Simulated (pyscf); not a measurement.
HN=SiH₂ + amino radical (NH₂•) → [HN=SiH]• + ammonia (NH₃), a hydrogen abstraction (doublet surface; H–Si broken, H–N formed). Single points on ωB97X-D3(BJ)/def2-SVP structures (PySCF, gas phase). MP2 and CC: frozen core, UHF for open shells. ΔMP2 is the change of the MP2 total energy from the triple- to the quadruple-zeta basis. Energies in kJ/mol from the separated reactants.

AM1 to PM7: differences of heats of formation from MOPAC, which are fitted to 298 K values and so differ in kind from electronic energies by zero-point and thermal terms. Open shells are spin-unrestricted. 

### Question
In single points PM3 puts the saddle at -4.0 kJ/mol and the reaction energy at -112.0 kJ/mol. Should these be trusted to within a few kcal/mol? Compare with CCSD(T)/def2-TZVPP + ΔMP2(QZVPP).

### Answer
CCSD(T)/def2-TZVPP + ΔMP2(QZVPP) gives ΔE‡ = 14.7 kJ/mol and ΔE = -119.5 kJ/mol. PM3 lies 18.7 kJ/mol under it in the barrier and 7.5 kJ/mol over it in the reaction energy, so on this step it does not hold to within 12.6 kJ/mol. At PM3 this geometry lies under one side, so its ΔE‡ may be no barrier of that level. CCSD(T)/def2-TZVPP + ΔMP2(QZVPP) has limits of its own. The reactants may also form a dative adduct at HN=SiH₂; it and routes through it were not searched. The same reactants have a lower exit, to •HN–SiH₂–NH₂ (no saddle found, reaction energy -274.1 kJ/mol at ωB97M-D3(BJ)/def2-TZVP, while the saddle of the abstraction lies at +10.7 kJ/mol). HN=SiH₂ lies 76.0 kJ/mol over its isomer H₂N–SiH: [singlet] (electronic energy, ωB97M-D3(BJ)/def2-TZVP). One saddle was located; it need not be the lowest between these sides. The angle at the transferred H is 167°. The CCSD(T) − MP2 part came from the unnamed code, without density fitting, on the same reference. An open-shell T1 diagnostic exceeds 0.045.
